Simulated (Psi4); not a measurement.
# CH4OSi (SMILES CO[SiH]): BLYP/aug-cc-pVDZ

Aim: the energy change on altering one bond length of CH4OSi at BLYP/aug-cc-pVDZ, from 2 runs. 

The results are computed with Psi4 1.11.

2 further runs of the same task are left out: 2 that didn't finish.

## Step 1: The structure to begin with

CH4OSi: 7 atoms, total charge 0, spin state singlet. SMILES: `CO[SiH]`. Geometry: relaxed at PBE0-D4/def2-TZVP. This is one conformer, not always the lowest.

Bond lengths: C1–O2 1.410 Å, O2–Si3 1.639 Å, C1–H4 1.092 Å, C1–H5 1.095 Å, C1–H6 1.092 Å, Si3–H7 1.552 Å. Angles: C1–O2–Si3 130.6°, O2–C1–H4 109.2°, O2–C1–H5 110.9°, O2–C1–H6 109.2°, O2–Si3–H7 97.1°, H4–C1–H5 109.5°, H4–C1–H6 108.5°, H5–C1–H6 109.5°.

## Step 2: Energy and forces at BLYP/aug-cc-pVDZ

Input file ch4osi.py:

```python
import psi4

psi4.set_memory(1600000000)
psi4.set_num_threads(1)
psi4.set_output_file('psi4.out', False)

geom = psi4.geometry("""
0 1
C     -0.512400     0.485500    -0.338500
O     -0.443200    -0.446500     0.717600
Si     0.796900    -1.387300     1.229900
H     -1.296400     0.180800    -1.035500
H      0.443800     0.547500    -0.868700
H     -0.769300     1.467500     0.065400
H      1.841700    -0.915600     0.184100
units angstrom
symmetry c1
""")

psi4.set_options({
    'basis': 'aug-cc-pVDZ',
    'puream': True,
    'e_convergence': 1e-09,
    'd_convergence': 1e-08,
    'scf_type': 'pk',
    'dft_radial_points': 99,
    'dft_spherical_points': 590,
})

e, wfn = psi4.gradient('BLYP', return_wfn=True)
psi4.oeprop(wfn, 'DIPOLE', 'QUADRUPOLE', 'MAYER_INDICES')
print('gradient / Eh bohr^-1')
print(e.np.round(6))
print(f'energy = {wfn.energy():.10f} Eh')
for k, v in sorted(psi4.core.scalar_variables().items()):
    print(f'{k:45s} {v:18.10f}')
```

Command:

```console
$ python ch4osi.py
```

psi4.out:

```text
[...]
  Running in c1 symmetry.
[...]
  Nuclear repulsion =  101.069904478392957
[...]
  Multiplicity = 1
[...]
  Nalpha       = 16
  Nbeta        = 16
[...]
    Number of basis functions: 109
[...]
   @RKS iter   1:  -404.76616939237476   -1.39857e-01   8.29704e-03 ADIIS/DIIS
[...]
   @RKS iter  12:  -405.17270773468994   -1.90425e-11   4.70734e-09 DIIS
[...]
    Orbital Energies [Eh]
    ---------------------
    Doubly Occupied:
       1A    -65.518682     2A    -18.821954     3A     -9.978902
       4A     -5.079456     5A     -3.503309     6A     -3.499463
       7A     -3.493536     8A     -0.943308     9A     -0.633284
      10A     -0.481736    11A     -0.413928    12A     -0.412499
      13A     -0.359445    14A     -0.280028    15A     -0.274034
      16A     -0.197968
[...]
  @RKS Final Energy:  -405.17270773468994
   => Energetics <=
    Nuclear Repulsion Energy =            101.0699044783929565
    One-Electron Energy =                -758.6910036260451307
    Two-Electron Energy =                 288.7897851706924826
    DFT Exchange-Correlation Energy =     -36.3413937577302093
    Empirical Dispersion Energy =           0.0000000000000000
    VV10 Nonlocal Energy =                  0.0000000000000000
    Total Energy =                       -405.1727077346899364
[...]
  -Total Gradient:
     Atom            X                  Y                   Z
    ------   -----------------  -----------------  -----------------
       1        0.000409922342    -0.007933579161     0.009028054695
       2        0.028534222297    -0.009172579328    -0.002785847969
       3       -0.025962196712     0.025710163065    -0.017757554777
       4        0.006726600515     0.002278405550     0.005824874735
       5       -0.007410910400    -0.000952725359     0.004650265296
       6        0.002403603620    -0.008235451311    -0.003176895511
       7       -0.004689998243    -0.001693014795     0.004210384928
[...]
 Multipole Moments:
 ------------------------------------------------------------------------------------
     Multipole            Electronic (a.u.)      Nuclear  (a.u.)        Total (a.u.)
 ------------------------------------------------------------------------------------
 L = 1.  Multiply by 2.5417464519 to convert [e a0] to [Debye]
 Dipole X            :          0.2998082           -0.3626770           -0.0628688
 Dipole Y            :         -3.1832826            3.6121422            0.4288596
 Dipole Z            :          3.5772067           -4.0483827           -0.4711760
 Magnitude           :                                                    0.6402186
 L = 2.  Multiply by 1.3450342976 to convert [e a0^2] to [Debye ang]
 Quadrupole XX       :        -82.1808473           61.3969299          -20.7839174
 Quadrupole XY       :         54.7260385          -55.0322847           -0.3062462
[...]
```

On the terminal:

```text
gradient / Eh bohr^-1
[[ 0.00041  -0.007934  0.009028]
 [ 0.028534 -0.009173 -0.002786]
 [-0.025962  0.02571  -0.017758]
 [ 0.006727  0.002278  0.005825]
 [-0.007411 -0.000953  0.00465 ]
 [ 0.002404 -0.008235 -0.003177]
 [-0.00469  -0.001693  0.00421 ]]
energy = -405.1727077347 Eh
CURRENT ENERGY                                   -405.1727077347
CURRENT REFERENCE ENERGY                         -405.1727077347
DD SOLVATION ENERGY                                 0.0000000000
DFT FUNCTIONAL TOTAL ENERGY                      -405.1727077347
DFT TOTAL ENERGY                                 -405.1727077347
DFT VV10 ENERGY                                     0.0000000000
DFT XC ENERGY                                     -36.3413937577
GRID ELECTRONS ALPHA                               16.0000005211
GRID ELECTRONS BETA                                16.0000005211
GRID ELECTRONS TOTAL                               32.0000010421
NUCLEAR REPULSION ENERGY                          101.0699044784
ONE-ELECTRON ENERGY                              -758.6910036260
PCM POLARIZATION ENERGY                             0.0000000000
PE ENERGY                                           0.0000000000
SCF ITERATION ENERGY                             -405.1727077347
SCF ITERATIONS                                     12.0000000000
SCF TOTAL ENERGY                                 -405.1727077347
TWO-ELECTRON ENERGY                               288.7897851707
XC GRID RADIAL POINTS                              99.0000000000
XC GRID SPHERICAL POINTS                          590.0000000000
XC GRID TOTAL POINTS                           392536.0000000000
```

Run time: 90 s. Hardware: 1 thread of AMD EPYC, shared host; peak memory 0.66 GiB.

## Step 3: The distorted shape: a single-point energy at BLYP/aug-cc-pVDZ

Input file ch4osi.json:

```json
{
 "schema_name": "qcschema_input",
 "schema_version": 1,
 "molecule": {
  "schema_name": "qcschema_molecule",
  "schema_version": 2,
  "symbols": ["C", "O", "Si", "H", "H", "H", "H"],
  "geometry": [-1.87182097, 0.85887674, -0.13867944, -1.74105192, -0.902348, 1.85706032, 0.60239745, -2.68020234, 2.82516701, -3.35336625, 0.28307719, -1.45581855, 0.83866045, 1.03462505, -1.64160508, -2.35729161, 2.7145878, 0.62458094, 2.5767833, -1.78881853, 0.84889143],
  "molecular_charge": 0,
  "molecular_multiplicity": 1,
  "fix_symmetry": "c1",
  "fix_com": true,
  "fix_orientation": true
 },
 "driver": "energy",
 "model": {
  "method": "blyp",
  "basis": "aug-cc-pVDZ"
 },
 "keywords": {
  "puream": true,
  "e_convergence": 1e-09,
  "d_convergence": 1e-08,
  "scf_type": "pk",
  "dft_radial_points": 99,
  "dft_spherical_points": 590
 }
}
```

Command:

```console
$ psi4 --qcschema ch4osi.json -n 1 --memory 1600MB
```

stdout:

```text
[...]
  Running in c1 symmetry.
[...]
  Nuclear repulsion =   99.458630638749966
[...]
  Multiplicity = 1
[...]
  Nalpha       = 16
  Nbeta        = 16
[...]
    Number of basis functions: 109
[...]
   @RKS iter   1:  -404.64823508890953   -1.25198e-01   8.58668e-03 DIIS/ADIIS
[...]
   @RKS iter  13:  -405.11009014919784   -1.64846e-12   5.45111e-09 DIIS
[...]
    Orbital Energies [Eh]
    ---------------------
    Doubly Occupied:
       1A    -65.524736     2A    -18.837176     3A    -10.011496
       4A     -5.085487     5A     -3.509394     6A     -3.505624
       7A     -3.499353     8A     -0.953170     9A     -0.625315
      10A     -0.471561    11A     -0.418633    12A     -0.409730
      13A     -0.335340    14A     -0.287941    15A     -0.260890
      16A     -0.201382
[...]
  @RKS Final Energy:  -405.11009014919784
   => Energetics <=
    Nuclear Repulsion Energy =             99.4586306387499661
    One-Electron Energy =                -755.3415112839530821
    Two-Electron Energy =                 286.9836694021025210
    DFT Exchange-Correlation Energy =     -36.2108789060971930
    Empirical Dispersion Energy =           0.0000000000000000
    VV10 Nonlocal Energy =                  0.0000000000000000
    Total Energy =                       -405.1100901491978448
[...]
 Multipole Moments:
 ------------------------------------------------------------------------------------
     Multipole            Electronic (a.u.)      Nuclear  (a.u.)        Total (a.u.)
 ------------------------------------------------------------------------------------
 L = 1.  Multiply by 2.5417464519 to convert [e a0] to [Debye]
 Dipole X            :         18.8516367          -19.0209910           -0.1693542
 Dipole Y            :         37.6448296          -37.3448848            0.2999448
 Dipole Z            :        -52.2218020           51.9527928           -0.2690092
 Magnitude           :                                                    0.4370511
[...]
```

The result, in JSON:

```text
{
 "driver": "energy",
 "model": {
  "method": "blyp",
  "basis": "aug-cc-pVDZ"
 },
 "success": true,
 "return_result": -405.11009014919784,
 "properties": {
  "calcinfo_nbasis": 109,
  "calcinfo_nmo": 109,
  "calcinfo_nalpha": 16,
  "calcinfo_nbeta": 16,
  "calcinfo_natom": 7,
  "nuclear_repulsion_energy": 99.45863063874997,
  "return_energy": -405.11009014919784,
  "scf_one_electron_energy": -755.3415112839531,
  "scf_two_electron_energy": 286.9836694021025,
  "scf_xc_energy": -36.21087890609719,
  "scf_dipole_moment": [-0.1693542443381446, 0.29994483648520287, -0.2690091811664601],
  "scf_total_energy": -405.11009014919784,
  "scf_iterations": 13
 }
}
```

Wall time 73 s (1 thread of AMD EPYC, shared host); peak memory 0.65 GiB.

## Step 4: Outcome

Level: BLYP/aug-cc-pVDZ.

```
                                                         quantity          value
                                        first shape: total energy  -405.17271 Eh
                                       first shape: dipole moment         1.63 D
                                         first shape: HOMO energy       -5.39 eV
                                         first shape: LUMO energy       -2.74 eV
                                       first shape: HOMO–LUMO gap        2.65 eV
                            first shape: largest force on an atom     2.089 eV/Å
                                    distorted shape: total energy  -405.11009 Eh
                                   distorted shape: dipole moment         1.11 D
                                     distorted shape: HOMO energy       -5.48 eV
                                     distorted shape: LUMO energy       -2.86 eV
                                   distorted shape: HOMO–LUMO gap        2.62 eV
energy change with the C1–H5 bond stretched from 1.095 to 1.643 Å       1.704 eV
```

One bond (distorted shape) is far stretched, which a spin-restricted single reference describes badly; a broken-symmetry solution may lie lower. With the C1–H5 bond stretched from 1.095 to 1.643 Å the energy rises by 1.70 eV (164 kJ/mol). The first shape isn't relaxed at this level, so the change isn't measured from a minimum. A restricted reference can't describe the breaking bond well at this length. The largest force (first shape) is 2.09 eV/Å: the shape isn't a stationary point for this species at this level.
